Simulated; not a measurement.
Coupled-cluster diagnostics for the cluster Al2B⁺.

Geometry of the singlet (r2SCAN-D4/def2-TZVP):

```csv
atom,x (Å),y (Å),z (Å)
B1,0.387,0.167,-0.235
Al2,0.933,-1.370,1.053
Al3,-1.319,1.202,-0.818
```

Correlated methods freeze 11 core orbitals. The geometry of the singlet was relaxed on an unsound state (an occupied level 0.04 eV above an empty one). Another isomer (triplet) lies 0.99 eV lower at PBE0-D4/def2-TZVP; other spin states weren't run for this one.

**Question.** Estimate the CCSD(T) correlation energy, the shares of MP2 and (T), T1 and the reference's ⟨S²⟩ for: charge 1, singlet, own geometry in def2-TZVPP; and the rough time on 4 threads of Arm Neoverse V2 on a shared host.

**Answer.** 
```
                          state       basis  correlation (eV)  MP2 share (%)  (T) share (%)     T1  ⟨S²⟩ (pure)  wall time                                                            remarks
charge 1, singlet, own geometry  def2-TZVPP            -6.784           63.1           16.3  0.347  0.00 (0.00)      7.5 s  flagged by the program, large T1 (0.347), restricted SCF unstable
```
Customary marks for T1 are 0.02 (closed shells), 0.045 (open shells) and about 0.05 (3d metals). T1 exceeds 0.02 in 1 of 1 rows and 0.045 in 1; the higher it lies, the less the single-reference result can be trusted.
